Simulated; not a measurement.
Breaking the C1–S2 bond in CS (multiplicity 1 held). Energies count from the point at 1.532 Å.


Restricted levels (R-, RO-) in cc, def2 and unpolarised 6-31G sets keep to the state of the molecule at rest. U- levels take the lowest unrestricted solution at each point, which mixes spins at long bonds. Active spaces are followed from rest. Levels need not reach the same state.

Correlated levels freeze the cores.

Run with an electronic-structure code (Gaussian orbitals). Each number belongs to the level named beside it.

Energies in kJ/mol.

```csv
R (Å),U-PBE/cc-pV(T+d)Z,U-wB97X-V/cc-pV(T+d)Z,R-MP2/cc-pV(T+d)Z,"FIC-NEVPT4(SD) on CASSCF(10,8)/cc-pV(T+d)Z","FIC-MRCISD on CASSCF(10,8)/cc-pV(T+d)Z","FIC-MRCISD+Q on CASSCF(10,8)/cc-pV(T+d)Z"
1.226,484,456,481,492,488,492
1.379,96,80,[?],98,96,98
1.532,0,0,0,0,0,0
1.685,36,57,[?],36,37,36
1.838,126,171,143,124,127,124
2.068,286,365,345,277,282,278
2.298,426,503,610,412,418,412
2.681,577,628,905,564,571,565
3.064,661,677,1003,638,644,638
3.524,714,690,1049,676,679,675
4.136,741,697,1070,682,684,680
4.902,748,699,1077,684,685,682
6.128,749,700,1079,685,686,683
```

Q: What belongs in the gaps?

A: 
- 1.685, R-MP2/cc-pV(T+d)Z: 43
- 1.379, R-MP2/cc-pV(T+d)Z: 92

Doubts at one or more of the structures used: a spin-contaminated determinant (U-PBE/cc-pV(T+d)Z, U-wB97X-V/cc-pV(T+d)Z); a restricted determinant that unrestricted orbitals would lower (R-MP2/cc-pV(T+d)Z).

The program is a code for electronic structure.
